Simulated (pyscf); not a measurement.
H₂N–SiH₂–Cl → HN=SiH–Cl + H₂, an elimination (singlet surface; H–N, H–Si broken, H–H formed). PySCF, gas phase, ωB97X-D3(BJ)/def2-SVP geometries. Energies in kJ/mol from the reactant's lowest minimum found.

Small-basis levels: PySCF, no dispersion term, spherical d functions. AM1 to PM7: differences of heats of formation from MOPAC, which are fitted to 298 K values and so differ in kind from electronic energies by zero-point and thermal terms. Cost: rough CPU time at the saddle relative to B3LYP/6-31G*, from one job on a shared machine.

```json
[
 {"level": "SVWN5/6-31G*", "barrier": "327.0", "reaction energy": "+258.5", "cost": "0.9"},
 {"level": "BP86/6-31G*", "barrier": "336.7", "reaction energy": "+220.4", "cost": "1"},
 {"level": "PBE/6-31G*", "barrier": "335.9", "reaction energy": "+227.1", "cost": "1"},
 {"level": "B3LYP/LANL2DZ", "barrier": "431.8", "reaction energy": "+264.4", "cost": "0.6"},
 {"level": "B3LYP/6-31G*", "barrier": "365.3", "reaction energy": "+235.7", "cost": "1"},
 {"level": "B3LYP/def2-SVP", "barrier": "346.9", "reaction energy": "+244.8", "cost": "1.0"},
  {"level": "AM1", "barrier": "399.8", "reaction energy": "+155.9", "cost": "–"},
  {"level": "PM6", "barrier": "?", "reaction energy": "+103.4", "cost": "–"},
  {"level": "PM7", "barrier": "?", "reaction energy": "+50.5", "cost": "–"},
 {"level": "ωB97M-D3(BJ)/def2-TZVP", "barrier": "?", "reaction energy": "+246.8", "cost": "–"}
]
```

What belongs in the gaps?


- PM6, barrier: 144.0
- PM7, barrier: 299.9
- ωB97M-D3(BJ)/def2-TZVP, barrier: 341.0

Against the last row the barrier runs from -197.1 (PM6) to +90.8 kJ/mol (B3LYP/LANL2DZ). ωB97M-D3(BJ)/def2-TZVP has limits of its own. At the saddle there is also a short H–Si contact that neither side keeps. The same reactants have a lower exit, to :HSi–Cl [singlet] + NH₃ (barrier +312.6 kJ/mol at ωB97M-D3(BJ)/def2-TZVP, against +341.0 kJ/mol here). HN=SiH–Cl lies 110.3 kJ/mol over its isomer H₂N–Si:–Cl [singlet] (electronic energy, ωB97M-D3(BJ)/def2-TZVP). This is the saddle that the search found; another between the same sides may lie lower.
